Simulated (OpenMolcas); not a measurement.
# triplet SiH3F: a chain of runs, part 2 of 2

OpenMolcas 26.06. Earlier steps stand in the parts before.

## 5. The energy at SC-NEVPT2(2,2)/STO-3G (run 4)

step4.inp

```
* FH3Si NEVPT2
&GATEWAY
BasLib=$CurrDir
Coord
5
bohr
F     -2.40864492     0.30764741     1.62138501
Si     0.08182514    -0.03647171    -0.05801459
H     -0.69504127    -0.36396125    -2.72819761
H      1.45244350    -2.30149745     0.85340032
H      1.66390385     2.25519916     0.23319220
Basis=STO-3G
Group=NoSym
&SEWARD
&RASSCF
FileOrb=$CurrDir/step2.RasOrb
Spin=3
Nactel=2 0 0
Inactive=12
Ras2=2
OrbListing=Nothing
OrbAppear=Compact
&CASPT2
SC-NEVPT2
Frozen=6
```

The basis set STO-3G is read from a file made from the Basis Set Exchange's data (not shown).

The run is started by

```bash
$ export MOLCAS_MEM=1860
$ pymolcas step4.inp > step4.log
```

What it wrote:

```text
--- Start Module: gateway ---

                                              &GATEWAY

                       available to each process: 1.9 GB of memory, 1 thread

 Basis Set     1 Label: F.STO-3G
 Basis set is read from library:.
 basistype.tbl is not found

 Basis Set     2 Label: SI.STO-3G
 Basis set is read from library:.
 basistype.tbl is not found

 Basis Set     3 Label: H.STO-3G
 Basis set is read from library:.
 basistype.tbl is not found

++    Symmetry information:
      ---------------------

                    Character Table for C1

                             E
                    a        1  x, y, xy, Rz, z, xz, Ry, yz, Rx, I
--

++    Basis set information:
      ----------------------

      Basis set label: F.STO-3G.........

      Electronic valence basis set:
      ------------------
      Associated Effective Charge   9.000000 au
      Associated Actual Charge      9.000000 au
      Nuclear Model: Point charge

      Shell  nPrim  nBasis  Cartesian Spherical Contaminant
         s       6       2        X
         p       3       1        X

      Basis set label: SI.STO-3G.........

      Electronic valence basis set:
      ------------------
      Associated Effective Charge  14.000000 au
      Associated Actual Charge     14.000000 au
      Nuclear Model: Point charge

      Shell  nPrim  nBasis  Cartesian Spherical Contaminant
         s       9       3        X
         p       6       2        X

      Basis set label: H.STO-3G.........

      Electronic valence basis set:
      ------------------
      Associated Effective Charge   1.000000 au
      Associated Actual Charge      1.000000 au
      Nuclear Model: Point charge

      Shell  nPrim  nBasis  Cartesian Spherical Contaminant
         s       3       1        X
--

++    Molecular structure info:
      -------------------------

                    ************************************************
                    **** Cartesian Coordinates / bohr, angstrom ****
                    ************************************************

     Center  Label                x              y              z                     x              y              z
        1      F1              -2.408645       0.307647       1.621385             -1.274600       0.162800       0.858000
        2      SI2              0.081825      -0.036472      -0.058015              0.043300      -0.019300      -0.030700
        3      H3              -0.695041      -0.363961      -2.728198             -0.367800      -0.192600      -1.443700
        4      H4               1.452443      -2.301497       0.853400              0.768600      -1.217900       0.451600
        5      H5               1.663904       2.255199       0.233192              0.880500       1.193400       0.123400

                    ***************************************
                    *    InterNuclear Distances / bohr    *
                    ***************************************

               1 F1            2 SI2           3 H3            4 H4            5 H5
    1 F1       0.000000
    2 SI2      3.023449        0.000000
    3 H3       4.722961        2.800116        0.000000
    4 H4       4.722864        2.799931        4.603649        0.000000
    5 H5       4.722890        2.799916        4.603743        4.603570        0.000000

                    *******************************************
                    *    InterNuclear Distances / angstrom    *
                    *******************************************

               1 F1            2 SI2           3 H3            4 H4            5 H5
    1 F1       0.000000
    2 SI2      1.599940        0.000000
    3 H3       2.499284        1.481757        0.000000
    4 H4       2.499232        1.481660        2.436146        0.000000
    5 H5       2.499246        1.481652        2.436196        2.436104        0.000000

                    **************************************
                    *    Valence Bond Angles / degree    *
                    **************************************
                          Atom centers                 Phi
                      3 H3       2 SI2      4 H4       110.59
                      3 H3       2 SI2      5 H5       110.59
                      4 H4       2 SI2      5 H5       110.59
--

            Nuclear Potential Energy             63.04280729 au

--- Stop Module: gateway /rc=_RC_ALL_IS_WELL_ ---

--- Start Module: seward ---

                                              &SEWARD

                       available to each process: 1.9 GB of memory, 1 thread

               SEWARD will generate:
                  Multipole Moment integrals up to order  2
                  Kinetic Energy integrals
                  Nuclear Attraction integrals (point charge)
                  One-Electron Hamiltonian integrals
                  Velocity integrals
                  Orbital angular momentum around ( -0.8206   0.0882   0.5505 )
                  Velocity quadrupole around ( -0.8206   0.0882   0.5505 )
                  Two-Electron Repulsion integrals

                   Integrals are discarded if absolute value <: 1.00E-14
                   Integral cutoff threshold is set to       <: 1.00E-16

            Nuclear Potential Energy             63.04280729 au

      Basis set specifications :
      Symmetry species         a
      Basis functions           17

--- Stop Module: seward /rc=_RC_ALL_IS_WELL_ ---

--- Start Module: rasscf ---

                                              &RASSCF

                       available to each process: 1.9 GB of memory, 1 thread

      Header of the ONEINT file:
      --------------------------

      OrdInt status: non-squared

      Cartesian coordinates in angstrom:
      -----------------------------------------------------
      No.  Label        X            Y            Z
      -----------------------------------------------------
       1   F1        -1.27460000   0.16280000   0.85800000
       2   SI2        0.04330000  -0.01930000  -0.03070000
       3   H3        -0.36780000  -0.19260000  -1.44370000
       4   H4         0.76860000  -1.21790000   0.45160000
       5   H5         0.88050000   1.19340000   0.12340000
      -----------------------------------------------------
      Nuclear repulsion energy =   63.04280729

++    Wave function specifications:
      -----------------------------

      Number of closed shell electrons          24
      Number of electrons in active shells       2
      Max number of holes in RAS1 space          0
      Max nr of electrons in RAS3 space          0
      Number of inactive orbitals               12
      Number of active orbitals                  2
      Number of secondary orbitals               3
      Spin quantum number                      1.0
      State symmetry                             1
--

++    Orbital specifications:
      -----------------------

      Symmetry species                           1
                                                 a
      Frozen orbitals                            0
      Inactive orbitals                         12
      Active orbitals                            2
      RAS1 orbitals                              0
      RAS2 orbitals                              2
      RAS3 orbitals                              0
      Secondary orbitals                         3
      Deleted orbitals                           0
      Number of basis functions                 17
--

++    CI expansion specifications:
      ----------------------------

      Number of CSFs                             1
      Number of determinants                     1
      Number of root(s) required                 1
      Root chosen for geometry opt.              1
      CI root used                               1

      highest root included in the CI            1
      max. size of the explicit Hamiltonian      1
--

++    Optimization specifications:
      ----------------------------

      RASSCF algorithm: Conventional
      Maximum number of macro iterations       200
      Maximum number of SX iterations          100
      Threshold for RASSCF energy            1.000E-08
      Threshold for max MO rotation          1.000E-01
      Threshold for max BLB element          1.000E-04
      Level shift parameter                  5.000E-01
      Make Quasi-Newton update
--

      The MO-coefficients are taken from the file:
      step2.RasOrb
      Title: RASSCF average (pseudo-natural) orbitals

      Total molecular charge    0.00

      ************************************************************************************************************************
      *                                            Wave function control section                                             *
      ************************************************************************************************************************

                                         RASSCF iterations: Energy and convergence statistics
                                         ----------------------------------------------------

          iter iter root      energy       change     param      element    value   shift minimum  type update hh:mm:ss
 Nr of preliminary CI iterations:   1
        1   1    3    1  -385.01850919    0.00E+00   7.01E-06    8  13 1  6.15E-06   0.41   0.00    SX    NO    0:00:00
        2   1    3    1  -385.01850919   -1.42E-10   6.44E-06    8  13 1  5.65E-06   0.41   0.00    SX    NO    0:00:00
        3   1    3    1  -385.01850919   -1.05E-10   5.91E-06    8  13 1  5.19E-06   0.41   0.00    SX    NO    0:00:00
        4   1    3    1  -385.01850919   -8.27E-11   5.43E-06    8  13 1  4.76E-06   0.41   0.00    SX    NO    0:00:00
      Convergence after  4 iterations
        5   1    3    1  -385.01850919   -6.94E-11   5.43E-06    8  13 1  4.37E-06   0.41   0.00    SX    NO    0:00:00

      ************************************************************************************************************************
                                                      Wave function printout:
                       occupation of active orbitals, and spin coupling of open shells (u,d: Spin up or down)
      ************************************************************************************************************************

      Note: transformation to natural orbitals
      has been made, which may change the order of the CSFs.

      printout of CI-coefficients larger than  0.05 for root  1
      energy=    -385.018509
      conf/sym  11     Coeff  Weight
             1  uu   1.00000 1.00000

      Natural orbitals and occupation numbers for root  1
      sym 1:   1.000000   1.000000

      ************************************************************************************************************************
      *                                                    Final results                                                     *
      ************************************************************************************************************************

++    Final optimization conditions:
      ------------------------------

      Average CI energy                            -385.01850919
      RASSCF energy for state  1                   -385.01850919
      Super-CI energy                                -0.00000000
      RASSCF energy change                           -0.00000000
      Max change in MO coefficients              -4.665E-06
      Max non-diagonal density matrix element     5.428E-06
      Maximum BLB matrix element                  4.373E-06
      (orbital pair   8,  13 in symmetry   1)
      Norm of electronic gradient            4.990E-06
--

      Final state energy(ies):
      ------------------------

::    RASSCF root number  1 Total energy:   -385.01850919
      Von Neumann Entropy (Root   1) =  1.00000

      Mulliken population analysis for root number:  1
      -----------------------------------------------

++    Molecular charges:
      ------------------

      Mulliken charges per centre
      ---------------------------

                F1      SI2     H3      H4      H5
      Total    8.8380 13.6089  1.1794  1.1953  1.1784

      N-E      0.1620  0.3911 -0.1794 -0.1953 -0.1784

      Total electronic charge=   26.000000

      Total            charge=   -0.000000
--

      Expectation values of various properties for root number:  1
      -----------------------------------------------------------

++    Molecular properties:
      ---------------------

      Charge (e):
                      =   -0.0000
      Dipole Moment (debye):
      Origin of the operator (angstrom)=   -0.4343    0.0467    0.2913
                   X= -1.8133E+00               Y=  3.4338E-01               Z=  1.1497E+00           Total=  2.1743E+00
      Quadrupole Moment (debye*angstrom):
      Origin of the operator (angstrom)=   -0.4343    0.0467    0.2913
                  XX= -1.7745E+01              XY=  2.0873E-01              XZ= -3.5415E-01              YY= -1.8456E+01
                  YZ=  2.9400E-01              ZZ= -1.7960E+01
      In traceless form (debye*angstrom)
                  XX=  4.6284E-01              XY=  3.1309E-01              XZ= -5.3122E-01              YY= -6.0343E-01
                  YZ=  4.4100E-01              ZZ=  1.4059E-01
--

      Mulliken spin population analysis for root number:  1
      ---------------------------------------------------

++    Molecular charges:
      ------------------

      Mulliken spin population per centre
      ---------------------------

                F1      SI2     H3      H4      H5
      Total    1.1249  0.8038  0.0279  0.0146  0.0287

      Total electronic spin=    2.000000
--

      Average orbitals are written to the RASORB file
      Natural orbitals for root   1 are written to the RASORB.1 file
      Spin density orbitals for root   1 are written to the SPDORB.1 file

--- Stop Module: rasscf /rc=_RC_ALL_IS_WELL_ ---

--- Start Module: caspt2 ---

                                              &CASPT2

                       available to each process: 1.9 GB of memory, 1 thread

 ###############################################################################
 ###    WARNING: User changed nr of frozen orbitals.                         ###
 ###############################################################################

++    Wave function specifications:
      -----------------------------

      Number of closed shell electrons          12
      Number of electrons in active shells       2
      Max number of holes in RAS1 space          0
      Max number of electrons in RAS3 space      0
      Number of inactive orbitals                6
      Number of active orbitals                  2
      Number of secondary orbitals               3
      Spin quantum number                      1.0
      State symmetry                             1
      Number of CSFs                             1
      Number of CASSCF root(s) available         1
      NEVPT2 state passed to geometry opt.       1
      A file JOBMIX will be created
      This is a high spin open shell RHF reference function
--

++    Orbital specifications:
      -----------------------

      Symmetry species                           1
                                                 a
      Frozen orbitals                            6
      Inactive orbitals                          6
      Active orbitals                            2
      Secondary orbitals                         3
      Deleted orbitals                           0
      Number of basis functions                 17
--

++    NEVPT2 specifications:
      ----------------------

      Type of calculation                        SS-NEVPT2
      Internal contraction for energies          partially and strongly contracted
                                                 (PC-NEVPT2 and SC-NEVPT2)
      Denominator threshold for SC-NEVPT2        1.00E-09
      Fock operator                              state-specific
      0th-order Hamiltonian                      DYALL
      IPEA shift                                 0.00
      Real shift                                 0.00
      Imaginary shift                            0.00
      The input orbitals will be transformed to quasi-canonical
--

--------------------------------------------------------------------------------
 Estimated memory requirements:
  POLY3 :                   250042
  RHS:                      250566
  SIGMA :                   250576
  PRPCTL:                        0
 Available workspace:    232491985

++ NEVPT2 computation for group   1

********************************************************************************
 Multi-State initialization phase begins for group   1
--------------------------------------------------------------------------------
********************************************************************************
 Compute H0 matrices for state    1
--------------------------------------------------------------------------------
--------------------------------------------------------------------------------
 H0 matrices have been computed.

********************************************************************************
  NEVPT2 EQUATION SOLUTION
--------------------------------------------------------------------------------
 ###############################################################################
 ###    Location: AixRd                                                      ###
 ###    File: LUCIEX                                                         ###
 ###    Premature abort while reading buffer from disk                       ###
 ###    End of file reached                                                  ###
 ###############################################################################

--- Stop Module: caspt2 /rc=-6 ---

.########################.
.# Non-zero return code #.
.########################.

    Timing: Wall=1.24 User=1.00 System=0.23
```

It took 1.4 s on 1 thread of Arm Neoverse V2, shared host; peak memory 0.37 GiB.

The run ended with an error.

## 6. A single-point energy at MRCI(2,2)/STO-3G (run 5)

step5.input

```
* FH3Si MRCI

&GATEWAY
  BasLib=$CurrDir
  Coord
  5
  bohr
  F     -2.40864492     0.30764741     1.62138501
  Si     0.08182514    -0.03647171    -0.05801459
  H     -0.69504127    -0.36396125    -2.72819761
  H      1.45244350    -2.30149745     0.85340032
  H      1.66390385     2.25519916     0.23319220
  Basis=STO-3G
  Group=NoSym

&SEWARD

&RASSCF
  FileOrb=$CurrDir/step2.RasOrb
  Spin=3
  Nactel=2 0 0
  Inactive=12
  Ras2=2
  OrbListing=Nothing
  OrbAppear=Compact

&MOTRA
  LumOrb
  Frozen=6

&GUGA
  Electrons=14
  Spin=3
  Inactive=6
  Active=2
  CIAll=1

&MRCI
  SDCI
```

The basis set STO-3G is read from a file made from the Basis Set Exchange's data (not shown).

The run is started by

```bash
$ export MOLCAS_MEM=1860
$ pymolcas step5.input > step5.log
```

What it wrote, shortened:

```text
--- Start Module: gateway ---
[...]
--- Stop Module: gateway /rc=_RC_ALL_IS_WELL_ ---
[...]
      Basis functions           17
[...]
      Number of active orbitals                  2
[...]
      Spin quantum number                      1.0
[...]
      Active orbitals                            2
[...]
      Number of CSFs                             1
[...]
      Number of root(s) required                 1
[...]
      Convergence after  4 iterations
[...]
      printout of CI-coefficients larger than  0.05 for root  1
      energy=    -385.018509
      conf/sym  11     Coeff  Weight
             1  uu   1.00000 1.00000
      Natural orbitals and occupation numbers for root  1
      sym 1:   1.000000   1.000000
      ************************************************************************************************************************
      *                                                    Final results                                                     *
[...]
::    RASSCF root number  1 Total energy:   -385.01850919
[...]
      Dipole Moment (debye):
      Origin of the operator (angstrom)=   -0.4343    0.0467    0.2913
                   X= -1.8133E+00               Y=  3.4338E-01               Z=  1.1497E+00           Total=  2.1743E+00
      Quadrupole Moment (debye*angstrom):
[...]
      *** WARNING: Default frozen orbitals is overwritten by user input.
      *** Default values:   3
[...]
--- Start Module: guga ---
[...]
--- Stop Module: guga /rc=_RC_ALL_IS_WELL_ ---
--- Start Module: mrci ---
[...]
       (But an ACPF correction will be computed)
       USE THE DEFAULT ACPF G-VALUE GFAC=  0.14285714285714285
[...]
                      CI ENERGY:  -385.07718079
[...]
                ACPF CORRECTION:    -0.00288534
[...]
      Total electronic charge=   26.000000
      Total            charge=   -0.000000
[...]
     ACPF CORRECTION:     -0.00288534
[...]
  CI State   1     Total energy:   -385.07718079     QDav:     -0.00339405     QACPF:     -0.00288534
[...]
--- Stop Module: mrci /rc=_RC_ALL_IS_WELL_ ---
[...]
```

Run time: 1.6 s. Hardware: 1 thread of Arm Neoverse V2, shared host; peak memory 0.37 GiB.

## 7. Results

The summary covers parts 1 to 2.

| quantity | value |
| --- | --- |
| run 1, UHF/STO-3G: total energy | -385.01880 Eh |
| run 1, UHF/STO-3G: dipole moment | 2.18 D |
| run 1, UHF/STO-3G: HOMO energy (highest over α and β) | 0.95 eV |
| run 1, UHF/STO-3G: LUMO energy (lowest over α and β) | 5.10 eV |
| run 1, UHF/STO-3G: ⟨S²⟩ | 2.002 |
| run 2, CASSCF(2,2)/STO-3G: total energy | -385.01851 Eh |
| run 2, CASSCF(2,2)/STO-3G: dipole moment (CASSCF density) | 2.17 D |
| run 3, CASPT2(2,2)/STO-3G: total energy | -385.05700 Eh |
| run 3, CASPT2(2,2)/STO-3G: dipole moment (CASSCF density) | 2.17 D |
| run 5, MRCI(2,2)/STO-3G: total energy | -385.07718 Eh |
| run 5, MRCI(2,2)/STO-3G: dipole moment (CASSCF density) | 2.17 D |
| run 4, SC-NEVPT2(2,2)/STO-3G | no result (crashed) |

In words: Mulliken charges (run 1, UHF/STO-3G) run from -0.19 on H4 to +0.39 on Si2. Mulliken charges (run 2, CASSCF(2,2)/STO-3G) run from -0.20 on H4 to +0.39 on Si2; they depend strongly on the basis. Mulliken charges (run 3, CASPT2(2,2)/STO-3G) of the CASSCF density run from -0.20 on H4 to +0.39 on Si2. 1 of the 5 runs did not end normally.
